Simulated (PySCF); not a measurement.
Computed with CAM-B3LYP-D3(BJ)/def2-TZVP run with PySCF. Isolated molecules, 0 K electronic values unless said otherwise. One relaxed conformer stands for a flexible species; it need not be the lowest. Excitations are Tamm–Dancoff values on a coarser integration grid. The basis has no diffuse functions, so Rydberg states are missing or too high.

Reference species (SMILES): `C=CCC` (C–C–C–C torsion 120°) (neutral, multiplicity 1).

The HOMO is -8.74 eV and the T1 excitation (TDA) is 4.49 eV. The HOMO–LUMO gap is 10.27 eV.

Changed species: `CC1CC1`.

Problem. Predict the effect on the HOMO, T1 excitation (TDA) and HOMO–LUMO gap.

Solution. the HOMO falls by 0.56 eV, to -9.30 eV; the T1 excitation (TDA) increases by 3.55 eV, to 8.04 eV; the HOMO–LUMO gap rises by 1.37 eV, to 11.64 eV.
